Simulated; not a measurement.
A run for the program: R-PBE/def2-TZVPPD on CH3F (SMILES CF) with ghost functions, monomers drawn apart or pushed together. Files ending in .json are basis or fitting sets from the Basis Set Exchange.

Input:
```yaml
crystal:
  periodic: [false, false, false]
  atoms:
    - {symbol: C, position_ang: [-0.02685130, 0.32278742, 6.02777967]}
    - {symbol: F, position_ang: [-0.66875155, 1.45779630, 5.54409330]}
    - {symbol: H, position_ang: [0.82234254, 0.63402053, 6.63740218]}
    - {symbol: H, position_ang: [-0.73375330, -0.24918382, 6.63010429]}
    - {symbol: H, position_ang: [0.31506574, -0.27287039, 5.18102354]}
basis:
  gaussian:
    orbitals: def2-TZVPPD.json
    ghost_atoms:
      - {symbol: C, position_ang: [0.00921336, -0.06723437, 0.19097256]}
      - {symbol: H, position_ang: [-0.35869810, 0.61287556, 0.95730673]}
      - {symbol: H, position_ang: [-0.43650266, -1.05181114, 0.33060710]}
      - {symbol: H, position_ang: [-0.25914949, 0.31170942, -0.79431912]}
      - {symbol: H, position_ang: [1.09373677, -0.14630387, 0.26221970]}
hamiltonian:
  xc: {name: PBE}
scf: {lower_state_search: off}
```

What total energy does the run end on?

-139.6497 hartree.
